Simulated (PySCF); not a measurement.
# WCl₄O− (doublet): EPR parameters

Wanted: EPR parameters for WCl₄O− (doublet) (`[O]=[W-]([Cl])([Cl])([Cl])[Cl]`).

Programs: PySCF 2.14.0, with routines of our own; each step states its level. All values are computed. Atoms count from 0.

## (1) The system as given

6 atoms, charge -1, multiplicity 2; geometry from: GFN2-xTB.

## (2) Optimising the geometry at PBE0-D3(BJ)/def2-SVP

What the job is given:

```
{"job": {"xc": "PBE0", "basis": "def2-SVP", "d3": "d3bj", "grid": 1, "maxiter": 30, "shake": 0.01, "kind": "geom"}, "charge": -1, "multiplicity": 2}
O     -0.663910     0.491930    -1.703470
W     -0.086410     0.056720    -0.207180
Cl    -1.831590    -0.955830     0.995520
Cl     0.807730    -2.109060    -0.330050
Cl    -0.374290     1.801830     1.309750
Cl     2.172630     0.684390    -0.109240
```

Launch:

```console
OMP_NUM_THREADS=1 python heavy_run.py task.json out
```

This one command runs all jobs of the session in turn.

The program printed:

```text
step   0  E = -1982.15703241  max force = 0.028973
step   1  E = -1982.15965755  max force = 0.024897
step   2  E = -1982.16039931  max force = 0.014129
step   3  E = -1982.16071225  max force = 0.000879
step   4  E = -1982.16075339  max force = 0.001854
step   5  E = -1982.16076184  max force = 0.002885
step   6  E = -1982.16080393  max force = 0.001017
step   7  E = -1982.16080779  max force = 0.000244
optimisation converged
```

It took 2.1 min on 1 thread of Intel Xeon Platinum 8488C, shared host; peak memory 0.58 GiB.

Along the way:

| step | energy from step 0 (eV) | largest force component (eV/Å) |
| --- | --- | --- |
| 0 | 0.0000 | 1.4899 |
| 1 | -0.0714 | 1.2803 |
| 2 | -0.0916 | 0.7265 |
| 3 | -0.1001 | 0.0452 |
| 4 | -0.1013 | 0.0953 |
| 5 | -0.1015 | 0.1484 |
| 6 | -0.1026 | 0.0523 |
| 7 | -0.1027 | 0.0125 |

Close pairs (by a distance rule), those that changed most:

```
  bond  before (Å)  after (Å)  change (Å)
W1–Cl4       2.330      2.366      +0.036
W1–Cl5       2.347      2.369      +0.023
W1–Cl3       2.346      2.366      +0.020
W1–Cl2       2.349      2.369      +0.020
 O0–W1       1.662      1.681      +0.019
```

The next job starts from the end point, and lists it.

| at the end point | value |
| --- | --- |
| point group (found at 0.08 Å tolerance) | C2v |
| rotational constants (GHz, main isotopes) | 1.122, 1.100, 0.698 |
| ⟨S²⟩ | 0.756 |

## (3) EPR parameters: BP86/pcH-1 W:dyall-v2z Cl:us-pcH-1 (BP86), spin–orbit

What the job is given:

```
{"job": {"kind": "hepr", "xc": "BP86", "basis": {"default": "pcH-1", "W": "dyall-v2z", "Cl": "us-pcH-1"}, "rel": "so"}, "charge": -1, "multiplicity": 2}
O     -0.598189     0.347825    -1.704923
W     -0.046358     0.024951    -0.150390
Cl    -1.893199    -0.957551     0.960536
Cl     0.854715    -2.162756    -0.176920
Cl    -0.496427     1.949743     1.149675
Cl     2.203267     0.768559    -0.122941
```

Method: BP86/pcH-1 W:dyall-v2z Cl:us-pcH-1 EPR parameters from three collinear SCF solutions, X2C with spin-orbit coupling, screened-nuclear two-electron part, Gaussian nuclei, gas phase.

The program printed:

```text
spin-free SCF
start: lowest of 5 solutions in x2c-SVPall, at 0.0000 0.0000 0.0000 0.0000 0.0000 Eh above it
final grid: 73784 points
cycle   1  E = -18068.3179221613  dE = -1.212e+00  |g| = 1.701e+00  |ddm| = 1.191e+00
cycle   2  E = -18068.2906880007  dE =  2.723e-02  |g| = 2.730e-01  |ddm| = 2.398e-01
cycle   3  E = -18067.5509538982  dE =  7.397e-01  |g| = 1.553e+00  |ddm| = 9.267e-01
cycle   4  E = -18068.3078454374  dE = -7.569e-01  |g| = 1.563e-01  |ddm| = 6.627e-01
cycle   5  E = -18068.3181919556  dE = -1.035e-02  |g| = 8.432e-02  |ddm| = 1.656e-01
cycle   6  E = -18068.3207477932  dE = -2.556e-03  |g| = 1.669e-02  |ddm| = 4.030e-02
cycle   7  E = -18068.3207629534  dE = -1.516e-05  |g| = 4.093e-03  |ddm| = 5.725e-03
cycle   8  E = -18068.3207684678  dE = -5.514e-06  |g| = 9.143e-04  |ddm| = 1.884e-03
cycle   9  E = -18068.3207688072  dE = -3.394e-07  |g| = 1.485e-04  |ddm| = 6.682e-04
cycle  10  E = -18068.3207688173  dE = -1.014e-08  |g| = 4.652e-05  |ddm| = 1.213e-04
cycle  11  E = -18068.3207688183  dE = -9.750e-10  |g| = 1.477e-05  |ddm| = 5.001e-05
converged SCF energy = -18068.3207688183
two-component SCF, magnetisation along principal axis 1
cycle   1  E = -18061.0058089792  dE = -1.806e+04  |FDS-SDF| = 4.288e+02
cycle   2  E = -18080.3048678465  dE = -1.930e+01  |FDS-SDF| = 5.851e-01
cycle   3  E = -18080.3042265778  dE =  6.413e-04  |FDS-SDF| = 1.728e-01
cycle   4  E = -18080.2965931940  dE =  7.633e-03  |FDS-SDF| = 3.138e-01
cycle   5  E = -18080.3021019869  dE = -5.509e-03  |FDS-SDF| = 1.294e-01
cycle   6  E = -18080.3051211300  dE = -3.019e-03  |FDS-SDF| = 2.281e-02
cycle   7  E = -18080.3051806652  dE = -5.954e-05  |FDS-SDF| = 1.179e-02
cycle   8  E = -18080.3052173688  dE = -3.670e-05  |FDS-SDF| = 6.765e-04
cycle   9  E = -18080.3052174158  dE = -4.692e-08  |FDS-SDF| = 1.710e-04
cycle  10  E = -18080.3052174207  dE = -4.984e-09  |FDS-SDF| = 3.578e-05
converged, E = -18080.3052174207
two-component SCF, magnetisation along principal axis 2
cycle   1  E = -18061.0058089791  dE = -1.806e+04  |FDS-SDF| = 4.288e+02
cycle   2  E = -18080.3048656409  dE = -1.930e+01  |FDS-SDF| = 5.851e-01
cycle   3  E = -18080.3042223526  dE =  6.433e-04  |FDS-SDF| = 1.728e-01
cycle   4  E = -18080.2965526819  dE =  7.670e-03  |FDS-SDF| = 3.142e-01
cycle   5  E = -18080.3020921986  dE = -5.540e-03  |FDS-SDF| = 1.295e-01
cycle   6  E = -18080.3051192007  dE = -3.027e-03  |FDS-SDF| = 2.279e-02
cycle   7  E = -18080.3051784758  dE = -5.928e-05  |FDS-SDF| = 1.179e-02
cycle   8  E = -18080.3052151994  dE = -3.672e-05  |FDS-SDF| = 6.784e-04
cycle   9  E = -18080.3052152467  dE = -4.733e-08  |FDS-SDF| = 1.712e-04
cycle  10  E = -18080.3052152517  dE = -5.042e-09  |FDS-SDF| = 3.588e-05
converged, E = -18080.3052152517
two-component SCF, magnetisation along principal axis 3
cycle   1  E = -18061.0058089794  dE = -1.806e+04  |FDS-SDF| = 4.288e+02
cycle   2  E = -18080.3048673774  dE = -1.930e+01  |FDS-SDF| = 5.851e-01
cycle   3  E = -18080.3042174337  dE =  6.499e-04  |FDS-SDF| = 1.729e-01
cycle   4  E = -18080.2963301164  dE =  7.887e-03  |FDS-SDF| = 3.166e-01
cycle   5  E = -18080.3020362062  dE = -5.706e-03  |FDS-SDF| = 1.307e-01
cycle   6  E = -18080.3051238602  dE = -3.088e-03  |FDS-SDF| = 2.246e-02
cycle   7  E = -18080.3051795286  dE = -5.567e-05  |FDS-SDF| = 1.183e-02
cycle   8  E = -18080.3052164949  dE = -3.697e-05  |FDS-SDF| = 6.928e-04
cycle   9  E = -18080.3052165451  dE = -5.026e-08  |FDS-SDF| = 1.724e-04
cycle  10  E = -18080.3052165502  dE = -5.060e-09  |FDS-SDF| = 3.617e-05
converged, E = -18080.3052165502

g tensor 1.80666 1.81519 1.86502   isotropic 1.82896

Hyperfine (MHz)
atom isotope      a_iso        A1        A2        A3
  0    17O        2.34      -1.93       4.37       4.58
  1   183W     -136.35    -259.67     -75.44     -73.93
  2   35Cl        2.38     -14.55       6.13      15.55
  3   35Cl        2.43     -13.93       6.54      14.69
  4   35Cl        2.45     -13.99       6.56      14.79
  5   35Cl        2.37     -14.47       6.11      15.46

Field gradients (au) and densities at the nuclei (bohr^-3)
atom        Vxx        Vyy        Vzz        centre      nuclear mean
  0 O      0.1270     0.1362    -0.2633        313.855        313.845
  1 W     -1.5141    -1.6110     3.1251    1431196.030    1327103.721
  2 Cl    -0.4195    -1.1596     1.5790       3559.453       3555.293
  3 Cl    -0.3964    -1.1960     1.5925       3559.456       3555.297
  4 Cl    -0.3995    -1.1934     1.5929       3559.456       3555.297
  5 Cl    -0.4159    -1.1617     1.5776       3559.453       3555.294
without picture change
  1 W                            3.7032                   3656321.856
```

It took 3.4 min on 1 thread of Intel Xeon Platinum 8488C, shared host; peak memory 1.9 GiB.

In short:

```
quantity   value
  g(iso)  1.8290
```

Mulliken spin populations:

```csv
atom,value (e)
O0,-0.06
W1,0.92
Cl2,0.04
Cl3,0.03
Cl4,0.03
Cl5,0.04
```

## (4) EPR parameters: PBE/pcH-1 W:dyall-v2z Cl:us-pcH-1 (PBE), spin–orbit

What the job is given:

```
{"job": {"kind": "hepr", "xc": "PBE", "basis": {"default": "pcH-1", "W": "dyall-v2z", "Cl": "us-pcH-1"}, "rel": "so"}, "charge": -1, "multiplicity": 2}
O     -0.598189     0.347825    -1.704923
W     -0.046358     0.024951    -0.150390
Cl    -1.893199    -0.957551     0.960536
Cl     0.854715    -2.162756    -0.176920
Cl    -0.496427     1.949743     1.149675
Cl     2.203267     0.768559    -0.122941
```

With the program's defaults for keys left out, this is: PBE/pcH-1 W:dyall-v2z Cl:us-pcH-1 EPR parameters from three collinear SCF solutions, X2C with spin-orbit coupling, screened-nuclear two-electron part, Gaussian nuclei, gas phase.

The program printed:

```text
spin-free SCF
start: lowest of 4 solutions in x2c-SVPall, at 0.0000 0.0000 0.0000 0.0000 Eh above it
final grid: 73784 points
cycle   1  E = -18065.2691853847  dE = -1.209e+00  |g| = 2.886e+00  |ddm| = 1.191e+00
cycle   2  E = -18065.2428756623  dE =  2.631e-02  |g| = 2.642e-01  |ddm| = 2.376e-01
cycle   3  E = -18064.5057458087  dE =  7.371e-01  |g| = 1.542e+00  |ddm| = 9.289e-01
cycle   4  E = -18065.2586557681  dE = -7.529e-01  |g| = 1.581e-01  |ddm| = 6.593e-01
cycle   5  E = -18065.2692466643  dE = -1.059e-02  |g| = 8.681e-02  |ddm| = 1.701e-01
cycle   6  E = -18065.2719596445  dE = -2.713e-03  |g| = 1.682e-02  |ddm| = 4.161e-02
cycle   7  E = -18065.2719716891  dE = -1.204e-05  |g| = 3.700e-03  |ddm| = 3.051e-03
cycle   8  E = -18065.2719763275  dE = -4.638e-06  |g| = 8.155e-04  |ddm| = 1.795e-03
cycle   9  E = -18065.2719765999  dE = -2.724e-07  |g| = 1.420e-04  |ddm| = 6.266e-04
cycle  10  E = -18065.2719766087  dE = -8.760e-09  |g| = 4.939e-05  |ddm| = 1.127e-04
converged SCF energy = -18065.2719766087
two-component SCF, magnetisation along principal axis 1
cycle   1  E = -18057.9594916152  dE = -1.806e+04  |FDS-SDF| = 4.288e+02
cycle   2  E = -18077.2509998024  dE = -1.929e+01  |FDS-SDF| = 5.860e-01
cycle   3  E = -18077.2503591557  dE =  6.406e-04  |FDS-SDF| = 1.726e-01
cycle   4  E = -18077.2426508884  dE =  7.708e-03  |FDS-SDF| = 3.144e-01
cycle   5  E = -18077.2482268625  dE = -5.576e-03  |FDS-SDF| = 1.296e-01
cycle   6  E = -18077.2512572678  dE = -3.030e-03  |FDS-SDF| = 2.240e-02
cycle   7  E = -18077.2513129737  dE = -5.571e-05  |FDS-SDF| = 1.169e-02
cycle   8  E = -18077.2513492451  dE = -3.627e-05  |FDS-SDF| = 6.726e-04
cycle   9  E = -18077.2513492920  dE = -4.688e-08  |FDS-SDF| = 1.675e-04
cycle  10  E = -18077.2513492968  dE = -4.868e-09  |FDS-SDF| = 3.510e-05
converged, E = -18077.2513492968
two-component SCF, magnetisation along principal axis 2
cycle   1  E = -18057.9594916150  dE = -1.806e+04  |FDS-SDF| = 4.288e+02
cycle   2  E = -18077.2509975550  dE = -1.929e+01  |FDS-SDF| = 5.860e-01
cycle   3  E = -18077.2503547971  dE =  6.428e-04  |FDS-SDF| = 1.726e-01
cycle   4  E = -18077.2426086930  dE =  7.746e-03  |FDS-SDF| = 3.148e-01
cycle   5  E = -18077.2482172487  dE = -5.609e-03  |FDS-SDF| = 1.298e-01
cycle   6  E = -18077.2512552905  dE = -3.038e-03  |FDS-SDF| = 2.238e-02
cycle   7  E = -18077.2513107454  dE = -5.545e-05  |FDS-SDF| = 1.169e-02
cycle   8  E = -18077.2513470351  dE = -3.629e-05  |FDS-SDF| = 6.745e-04
cycle   9  E = -18077.2513470824  dE = -4.721e-08  |FDS-SDF| = 1.676e-04
cycle  10  E = -18077.2513470872  dE = -4.857e-09  |FDS-SDF| = 3.511e-05
converged, E = -18077.2513470872
two-component SCF, magnetisation along principal axis 3
cycle   1  E = -18057.9594916153  dE = -1.806e+04  |FDS-SDF| = 4.288e+02
cycle   2  E = -18077.2510001492  dE = -1.929e+01  |FDS-SDF| = 5.860e-01
cycle   3  E = -18077.2503501099  dE =  6.500e-04  |FDS-SDF| = 1.728e-01
cycle   4  E = -18077.2423752791  dE =  7.975e-03  |FDS-SDF| = 3.173e-01
cycle   5  E = -18077.2481629023  dE = -5.788e-03  |FDS-SDF| = 1.309e-01
cycle   6  E = -18077.2512607887  dE = -3.098e-03  |FDS-SDF| = 2.205e-02
cycle   7  E = -18077.2513126953  dE = -5.191e-05  |FDS-SDF| = 1.173e-02
cycle   8  E = -18077.2513492058  dE = -3.651e-05  |FDS-SDF| = 6.891e-04
cycle   9  E = -18077.2513492561  dE = -5.027e-08  |FDS-SDF| = 1.689e-04
cycle  10  E = -18077.2513492610  dE = -4.889e-09  |FDS-SDF| = 3.545e-05
converged, E = -18077.2513492610

g tensor 1.80822 1.81664 1.86632   isotropic 1.83039

Hyperfine (MHz)
atom isotope      a_iso        A1        A2        A3
  0    17O        3.06      -1.39       5.18       5.40
  1   183W     -145.66    -267.82     -85.32     -83.85
  2   35Cl        2.08     -14.92       5.83      15.33
  3   35Cl        2.14     -14.31       6.22      14.50
  4   35Cl        2.16     -14.37       6.24      14.60
  5   35Cl        2.08     -14.83       5.81      15.25

Field gradients (au) and densities at the nuclei (bohr^-3)
atom        Vxx        Vyy        Vzz        centre      nuclear mean
  0 O      0.1202     0.1298    -0.2500        313.393        313.383
  1 W     -1.5324    -1.6327     3.1651    1429915.392    1325721.489
  2 Cl    -0.4267    -1.1558     1.5825       3555.286       3551.192
  3 Cl    -0.4045    -1.1911     1.5956       3555.289       3551.196
  4 Cl    -0.4075    -1.1886     1.5961       3555.289       3551.196
  5 Cl    -0.4232    -1.1578     1.5810       3555.286       3551.192
without picture change
  1 W                            3.7592                   3653196.116
```

It took 3.2 min on 1 thread of Intel Xeon Platinum 8488C, shared host; peak memory 1.9 GiB.

From this job:

```
quantity   value
  g(iso)  1.8304
```

## (5) EPR parameters: B3LYP/pcH-1 W:dyall-v2z Cl:us-pcH-1 (B3LYP), spin–orbit

What the job is given:

```
{"job": {"kind": "hepr", "xc": "B3LYP", "basis": {"default": "pcH-1", "W": "dyall-v2z", "Cl": "us-pcH-1"}, "rel": "so"}, "charge": -1, "multiplicity": 2}
O     -0.598189     0.347825    -1.704923
W     -0.046358     0.024951    -0.150390
Cl    -1.893199    -0.957551     0.960536
Cl     0.854715    -2.162756    -0.176920
Cl    -0.496427     1.949743     1.149675
Cl     2.203267     0.768559    -0.122941
```

With the program's defaults for keys left out, this is: B3LYP/pcH-1 W:dyall-v2z Cl:us-pcH-1 EPR parameters from three collinear SCF solutions, X2C with spin-orbit coupling, screened-nuclear two-electron part, Gaussian nuclei, gas phase.

The program printed:

```text
spin-free SCF
start: lowest of 5 solutions in x2c-SVPall, at 0.0000 0.0000 0.0000 0.0000 0.0000 Eh above it
final grid: 73784 points
cycle   1  E = -18066.3125188022  dE = -1.194e+00  |g| = 1.202e+00  |ddm| = 1.159e+00
cycle   2  E = -18066.2993693154  dE =  1.315e-02  |g| = 2.097e-01  |ddm| = 1.871e-01
cycle   3  E = -18066.1320800373  dE =  1.673e-01  |g| = 7.784e-01  |ddm| = 5.503e-01
cycle   4  E = -18066.3128615072  dE = -1.808e-01  |g| = 6.874e-02  |ddm| = 3.695e-01
cycle   5  E = -18066.3149333589  dE = -2.072e-03  |g| = 2.499e-02  |ddm| = 6.605e-02
cycle   6  E = -18066.3151382820  dE = -2.049e-04  |g| = 6.167e-03  |ddm| = 1.358e-02
cycle   7  E = -18066.3151464760  dE = -8.194e-06  |g| = 1.365e-03  |ddm| = 4.594e-03
cycle   8  E = -18066.3151470974  dE = -6.214e-07  |g| = 2.012e-04  |ddm| = 8.019e-04
cycle   9  E = -18066.3151471155  dE = -1.806e-08  |g| = 4.947e-05  |ddm| = 1.882e-04
cycle  10  E = -18066.3151471171  dE = -1.608e-09  |g| = 2.036e-05  |ddm| = 6.324e-05
converged SCF energy = -18066.3151471171
two-component SCF, magnetisation along principal axis 1
cycle   1  E = -18059.0043461438  dE = -1.806e+04  |FDS-SDF| = 4.286e+02
cycle   2  E = -18078.2826941541  dE = -1.928e+01  |FDS-SDF| = 1.138e+00
cycle   3  E = -18078.2853880175  dE = -2.694e-03  |FDS-SDF| = 1.206e-01
cycle   4  E = -18078.2848192616  dE =  5.688e-04  |FDS-SDF| = 1.689e-01
cycle   5  E = -18078.2857445746  dE = -9.253e-04  |FDS-SDF| = 3.547e-02
cycle   6  E = -18078.2858962452  dE = -1.517e-04  |FDS-SDF| = 1.794e-02
cycle   7  E = -18078.2859748723  dE = -7.863e-05  |FDS-SDF| = 3.900e-03
cycle   8  E = -18078.2859973971  dE = -2.252e-05  |FDS-SDF| = 3.426e-03
cycle   9  E = -18078.2860107770  dE = -1.338e-05  |FDS-SDF| = 7.527e-04
cycle  10  E = -18078.2860120113  dE = -1.234e-06  |FDS-SDF| = 2.958e-04
cycle  11  E = -18078.2860121697  dE = -1.584e-07  |FDS-SDF| = 1.451e-04
cycle  12  E = -18078.2860122000  dE = -3.026e-08  |FDS-SDF| = 5.851e-05
cycle  13  E = -18078.2860122066  dE = -6.647e-09  |FDS-SDF| = 3.075e-05
converged, E = -18078.2860122066
two-component SCF, magnetisation along principal axis 2
cycle   1  E = -18059.0043461439  dE = -1.806e+04  |FDS-SDF| = 4.286e+02
cycle   2  E = -18078.2826941959  dE = -1.928e+01  |FDS-SDF| = 1.138e+00
cycle   3  E = -18078.2853877881  dE = -2.694e-03  |FDS-SDF| = 1.206e-01
cycle   4  E = -18078.2848186196  dE =  5.692e-04  |FDS-SDF| = 1.689e-01
cycle   5  E = -18078.2857438925  dE = -9.253e-04  |FDS-SDF| = 3.547e-02
cycle   6  E = -18078.2858954356  dE = -1.515e-04  |FDS-SDF| = 1.794e-02
cycle   7  E = -18078.2859739141  dE = -7.848e-05  |FDS-SDF| = 3.894e-03
cycle   8  E = -18078.2859962357  dE = -2.232e-05  |FDS-SDF| = 3.420e-03
cycle   9  E = -18078.2860094424  dE = -1.321e-05  |FDS-SDF| = 7.442e-04
cycle  10  E = -18078.2860106233  dE = -1.181e-06  |FDS-SDF| = 2.877e-04
cycle  11  E = -18078.2860107650  dE = -1.417e-07  |FDS-SDF| = 1.383e-04
cycle  12  E = -18078.2860107896  dE = -2.457e-08  |FDS-SDF| = 5.294e-05
converged, E = -18078.2860107896
two-component SCF, magnetisation along principal axis 3
cycle   1  E = -18059.0043461439  dE = -1.806e+04  |FDS-SDF| = 4.286e+02
cycle   2  E = -18078.2826923704  dE = -1.928e+01  |FDS-SDF| = 1.138e+00
cycle   3  E = -18078.2853888331  dE = -2.696e-03  |FDS-SDF| = 1.206e-01
cycle   4  E = -18078.2848206974  dE =  5.681e-04  |FDS-SDF| = 1.689e-01
cycle   5  E = -18078.2857458819  dE = -9.252e-04  |FDS-SDF| = 3.547e-02
cycle   6  E = -18078.2858974243  dE = -1.515e-04  |FDS-SDF| = 1.795e-02
cycle   7  E = -18078.2859757367  dE = -7.831e-05  |FDS-SDF| = 3.879e-03
cycle   8  E = -18078.2859976255  dE = -2.189e-05  |FDS-SDF| = 3.413e-03
cycle   9  E = -18078.2860102708  dE = -1.265e-05  |FDS-SDF| = 7.098e-04
cycle  10  E = -18078.2860112606  dE = -9.898e-07  |FDS-SDF| = 2.618e-04
cycle  11  E = -18078.2860113615  dE = -1.009e-07  |FDS-SDF| = 1.223e-04
cycle  12  E = -18078.2860113782  dE = -1.671e-08  |FDS-SDF| = 4.541e-05
converged, E = -18078.2860113782

g tensor 1.79074 1.79938 1.82536   isotropic 1.80516

Hyperfine (MHz)
atom isotope      a_iso        A1        A2        A3
  0    17O        4.94      -0.09       7.31       7.60
  1   183W     -184.47    -314.36    -120.27    -118.77
  2   35Cl        3.38     -12.75       7.95      14.93
  3   35Cl        3.42     -12.16       8.33      14.08
  4   35Cl        3.44     -12.22       8.36      14.18
  5   35Cl        3.37     -12.67       7.93      14.84

Field gradients (au) and densities at the nuclei (bohr^-3)
atom        Vxx        Vyy        Vzz        centre      nuclear mean
  0 O      0.1347     0.1444    -0.2790        313.019        313.008
  1 W     -1.7322    -1.8317     3.5638    1428663.507    1324675.709
  2 Cl    -0.4330    -1.1892     1.6221       3552.055       3547.937
  3 Cl    -0.4078    -1.2261     1.6339       3552.059       3547.941
  4 Cl    -0.4109    -1.2234     1.6343       3552.059       3547.941
  5 Cl    -0.4295    -1.1912     1.6207       3552.055       3547.937
without picture change
  1 W                            4.2099                   3650041.532
```

Wall time 15 min (1 thread of Intel Xeon Platinum 8488C, shared host); peak memory 2 GiB.

Key values:

```csv
quantity,value
g(iso),1.8052
```

(Part 1 of 2 ends here.)
